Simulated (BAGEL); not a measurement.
# HF/3-21G (density fitting with qzvpp-jkfit) run of C3H3PS (SMILES c1cscp1)

What is the vertical singlet–triplet gap of C3H3PS at HF/3-21G (density fitting with qzvpp-jkfit)? 

The calculation is run with BAGEL 1.2.2.

## (1) Starting point

C3H3PS has 8 atoms, charge 0, and is taken as a singlet. As SMILES, `c1cscp1`. Geometry: relaxed at GFN2-xTB.

Bond lengths: C1–C2 1.352 Å, C2–S3 1.714 Å, S3–C4 1.714 Å, C1–P5 1.769 Å, C4–P5 1.704 Å, C1–H6 1.078 Å, C2–H7 1.075 Å, C4–H8 1.076 Å. Some angles: C1–C2–S3 116.8°, C2–C1–P5 117.4°, C2–S3–C4 94.6°, S3–C4–P5 118.6°, C1–P5–C4 92.6°, C1–C2–H7 126.1°, S3–C2–H7 117.1°, C2–C1–H6 121.4°, P5–C1–H6 121.2°, S3–C4–H8 116.4°.

## (2) The energy at HF/3-21G (density fitting with qzvpp-jkfit)

Input file job.json:

```json
{ "bagel": [

{
  "title": "molecule",
  "basis": "3-21g",
  "df_basis": "qzvpp-jkfit",
  "angstrom": true,
  "geometry": [
    { "atom": "C", "xyz": [       0.177160,       0.992360,       0.522130 ] },
    { "atom": "C", "xyz": [       1.065400,      -0.012380,       0.349710 ] },
    { "atom": "S", "xyz": [       0.507980,      -1.401950,      -0.484870 ] },
    { "atom": "C", "xyz": [      -1.074370,      -0.789780,      -0.727190 ] },
    { "atom": "P", "xyz": [      -1.450900,       0.760440,      -0.128880 ] },
    { "atom": "H", "xyz": [       0.448150,       1.900660,       1.036600 ] },
    { "atom": "H", "xyz": [       2.086390,      -0.019920,       0.686920 ] },
    { "atom": "H", "xyz": [      -1.759810,      -1.429430,      -1.254410 ] }
  ]
},

{ "title": "hf" },

{ "title": "print", "file": "orbitals.molden", "orbitals": true }

]}
```

Launch:

```
$ BAGEL_NUM_THREADS=1 BAGEL job.json > job.out
```

The log of the run:

```text
* using 1 threads per process

  ===============================================================
  ===============================================================

  *** Geometry ***

  { "atom" : "C", "xyz" : [      0.334784,      1.875289,      0.986683 ] },
  { "atom" : "C", "xyz" : [      2.013314,     -0.023395,      0.660856 ] },
  { "atom" : "S", "xyz" : [      0.959943,     -2.649302,     -0.916272 ] },
  { "atom" : "C", "xyz" : [     -2.030265,     -1.492468,     -1.374190 ] },
  { "atom" : "P", "xyz" : [     -2.741804,      1.437023,     -0.243548 ] },
  { "atom" : "H", "xyz" : [      0.846881,      3.591727,      1.958890 ] },
  { "atom" : "H", "xyz" : [      3.942706,     -0.037643,      1.298091 ] },
  { "atom" : "H", "xyz" : [     -3.325559,     -2.701231,     -2.370491 ] },

  Number of auxiliary basis functions:      535

  Since a DF basis is specified, we compute 2- and 3-index integrals:
    o Being stored without compression. Storage requirement is 0.015 GB

  Number of basis functions:       59
  Number of electrons      :       52

    * METHOD: MOLECULE                             0.22

  *** RHF ***

  === Nuclear Repulsion ===
   257.5239225406

      * DIIS with orbital gradients will be used.

  === RHF iteration (3-21g) ===
      0       -849.16460239          0.01106445           0.05
      1       -849.21443299          0.00410154           0.05
      2       -849.22134280          0.00188536           0.05
      3       -849.22307877          0.00038634           0.05
      4       -849.22317837          0.00017834           0.05
      5       -849.22321288          0.00005850           0.05
      6       -849.22321868          0.00002771           0.05
      7       -849.22321933          0.00001077           0.05
      8       -849.22321948          0.00000331           0.05
      9       -849.22321948          0.00000184           0.05
     10       -849.22321949          0.00000090           0.05
     11       -849.22321949          0.00000035           0.05
     12       -849.22321949          0.00000019           0.05
     13       -849.22321949          0.00000007           0.05
     14       -849.22321949          0.00000003           0.05
     15       -849.22321949          0.00000001           0.05
     16       -849.22321949          0.00000001           0.05
    * SCF iteration converged.

    * Permanent dipole moment:
           (   -0.469013,     0.118232,    -0.101559) a.u.

    * METHOD: HF                                   0.96

    * METHOD: PRINT                                0.01

  ===============================================================
```

Wall time 1.4 s (1 thread of Intel Xeon at 2.60GHz (Ice Lake), shared host); peak memory 0.1 GiB.

## (3) The triplet, same level

Input file calc.json:

```json
{ "bagel": [

{
  "title": "molecule",
  "basis": "3-21g",
  "df_basis": "qzvpp-jkfit",
  "angstrom": true,
  "geometry": [
    { "atom": "C", "xyz": [    0.177160,    0.992360,    0.522130 ] },
    { "atom": "C", "xyz": [    1.065400,   -0.012380,    0.349710 ] },
    { "atom": "S", "xyz": [    0.507980,   -1.401950,   -0.484870 ] },
    { "atom": "C", "xyz": [   -1.074370,   -0.789780,   -0.727190 ] },
    { "atom": "P", "xyz": [   -1.450900,    0.760440,   -0.128880 ] },
    { "atom": "H", "xyz": [    0.448150,    1.900660,    1.036600 ] },
    { "atom": "H", "xyz": [    2.086390,   -0.019920,    0.686920 ] },
    { "atom": "H", "xyz": [   -1.759810,   -1.429430,   -1.254410 ] }
  ]
},
{
  "title": "uhf",
  "nopen": 2
},
{
  "title": "print",
  "file": "orbitals.molden",
  "orbitals": true
}

]}
```

Launch:

```
$ BAGEL_NUM_THREADS=1 BAGEL calc.json > calc.out
```

The log of the run:

```text
* using 1 threads per process

  ===============================================================
  ===============================================================

  *** Geometry ***

  { "atom" : "C", "xyz" : [      0.334784,      1.875289,      0.986683 ] },
  { "atom" : "C", "xyz" : [      2.013314,     -0.023395,      0.660856 ] },
  { "atom" : "S", "xyz" : [      0.959943,     -2.649302,     -0.916272 ] },
  { "atom" : "C", "xyz" : [     -2.030265,     -1.492468,     -1.374190 ] },
  { "atom" : "P", "xyz" : [     -2.741804,      1.437023,     -0.243548 ] },
  { "atom" : "H", "xyz" : [      0.846881,      3.591727,      1.958890 ] },
  { "atom" : "H", "xyz" : [      3.942706,     -0.037643,      1.298091 ] },
  { "atom" : "H", "xyz" : [     -3.325559,     -2.701231,     -2.370491 ] },

  Number of auxiliary basis functions:      535

  Since a DF basis is specified, we compute 2- and 3-index integrals:
    o Being stored without compression. Storage requirement is 0.015 GB

  Number of basis functions:       59
  Number of electrons      :       52

    * METHOD: MOLECULE                             0.22

  *** Open-shell HF ***

  === Nuclear Repulsion ===
   257.5239225406

      * DIIS with orbital gradients will be used.

  === UHF iteration (3-21g) ===
      0       -849.05151891          0.02245314           0.10
      1       -849.12019455          0.00866080           0.10
      2       -849.13492351          0.00468397           0.10
      3       -849.13994678          0.00169710           0.10
      4       -849.14408143          0.00083574           0.10
      5       -849.14578946          0.00050063           0.10
      6       -849.14661546          0.00028455           0.10
      7       -849.14698778          0.00020332           0.10
      8       -849.14729043          0.00008104           0.10
      9       -849.14732596          0.00004320           0.10
     10       -849.14734132          0.00002493           0.10
     11       -849.14734844          0.00000835           0.10
     12       -849.14734895          0.00000569           0.09
     13       -849.14734939          0.00000268           0.10
     14       -849.14734949          0.00000163           0.10
     15       -849.14734952          0.00000050           0.12
     16       -849.14734952          0.00000026           0.11
     17       -849.14734953          0.00000009           0.15
     18       -849.14734953          0.00000003           0.10
     19       -849.14734953          0.00000002           0.10
     20       -849.14734953          0.00000001           0.10
    * SCF iteration converged.

    * S^2 (UHF) is 2.2408

    * Permanent dipole moment:
           (   -0.314418,    -0.142694,    -0.171548) a.u.

    * METHOD: UHF                                  2.27

    * METHOD: PRINT                                0.01

  ===============================================================
```

It took 2.7 s on 1 thread of Intel Xeon at 2.60GHz (Ice Lake), shared host; peak memory 0.1 GiB.

## (4) Results

At HF/3-21G (density fitting with qzvpp-jkfit):

| quantity | value |
| --- | --- |
| singlet: total energy | -849.22322 Eh |
| singlet: dipole moment | 1.26 D |
| singlet: HOMO energy | -8.97 eV |
| singlet: LUMO energy | 2.17 eV |
| singlet: HOMO–LUMO gap | 11.14 eV |
| triplet: total energy | -849.14735 Eh |
| triplet: dipole moment | 0.98 D |
| triplet: ⟨S²⟩ | 2.241 |
| vertical energy of the triplet above the singlet | 2.065 eV |

At this shape the triplet lies 2.06 eV (48 kcal/mol) above the singlet. ⟨S²⟩ (triplet) is 2.24 where a pure triplet has 2.00: the reference is spin-contaminated.
